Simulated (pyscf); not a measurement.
## 1,1-elimination: `[CH3][InH][CH3]` → `[CH3][CH3]` + `[InH]` [singlet]

Gas phase, singlet surface, charge 0. Bonds broken: C1–In2, In2–C3. Bonds formed: C1–C3. Structures and frequencies: ωB97X-D3(BJ)/def2-SVP in PySCF. Correlated levels are frozen-core, on RHF or UHF. ΔMP2 is the change of the MP2 total energy from the triple- to the quadruple-zeta basis.

Transition state (Å):

```xyz
10

C      1.4067    -0.8923    -0.3521
In     0.8740     1.2082     1.6012
C     -0.7870    -0.1074     0.5497
H      1.3793     0.1360    -0.6942
H      1.5001    -1.1310     0.7011
H      1.7589    -1.6502    -1.0708
H      0.0900     2.3824     2.7365
H     -1.4486     0.5268     1.1859
H     -0.9726    -1.1494     0.8359
H     -1.0880     0.0614    -0.4911
```

One imaginary mode, 671i cm⁻¹; descent along it reached the two sides named.

```json
[
 {"bond": "C1–In2", "change": "breaks", "reactant side (Å)": "2.162", "saddle": "2.9", "product side": "3.6"},
 {"bond": "In2–C3", "change": "breaks", "reactant side (Å)": "2.162", "saddle": "2.365", "product side": "3.7"},
 {"bond": "C1–C3", "change": "forms", "reactant side (Å)": "3.7", "saddle": "2.498", "product side": "1.528"}
]
```

Electronic energies relative to the reactant's lowest minimum found (kJ/mol):

| level | barrier | reaction energy | reverse barrier |
|---|---|---|---|
| ωB97X-D3(BJ)/def2-TZVP | 434.7 | +18.0 | 416.7 |
| PBE/def2-TZVP | 336.8 | -15.2 | 352.0 |
| r²SCAN/def2-TZVP | 367.9 | +0.4 | 367.5 |
| B3LYP-D3(BJ)/def2-TZVP | 355.7 | -25.6 | 381.3 |
| PBE0-D3(BJ)/def2-TZVP | 385.7 | -5.0 | 390.8 |
| M06-2X/def2-TZVP | 403.6 | -4.6 | 408.3 |
| ωB97M-D3(BJ)/def2-TZVP | 411.1 | -9.6 | 420.7 |
| HF/def2-TZVP | 483.6 | -44.1 | 527.7 |
| MP2/def2-QZVPP | 391.3 | +9.7 | 381.6 |
| CCSD/def2-TZVPP | 403.1 | -7.5 | 410.5 |
| CCSD(T)/def2-TZVPP | 366.6 | +0.3 | 366.3 |
| CCSD(T)/def2-TZVPP + ΔMP2(QZVPP) | 362.4 | +1.1 | 361.2 |

With CCSD(T)/def2-TZVPP + ΔMP2(QZVPP) energies and thermal terms (ideal gas, 1 atm, RRHO with modes under 100 cm⁻¹ raised to 100, one conformer, R ln 2 for chiral ones without a mode under 150 cm⁻¹), in kJ/mol:

| T (K) | ΔH‡ | ΔG‡ | ΔH | ΔG |
|---|---|---|---|---|
| 298 | 355.0 | 355.7 | +5.5 | -24.0 |
| 600 | 354.4 | 356.5 | -0.5 | -51.6 |
| 900 | 353.1 | 357.8 | -5.9 | -75.9 |
| 1200 | 351.2 | 359.6 | -10.7 | -98.5 |

The same reactants have a lower exit, to CH₃• + [H₃C–InH]• (no saddle counted: cutting one bond costs +279.6 kJ/mol at ωB97M-D3(BJ), against +411.1 kJ/mol here). One saddle was located; it need not be the lowest between these sides. The saddle's closed-shell solution is unstable to symmetry breaking, and no broken-symmetry solution was used, so the saddle structure and all barriers are uncertain; the reactant and products are stable. The CCSD(T) − MP2 part came from the unnamed code, without density fitting, on the same reference. The frozen core leaves the outer d or s,p core shells of the metals and heavy elements correlated in the MP2 and CC values, and def2-TZVPP describes them poorly, which can shift differences by a few kcal/mol. Elements past Kr carry the def2 core potentials, without spin-orbit coupling.
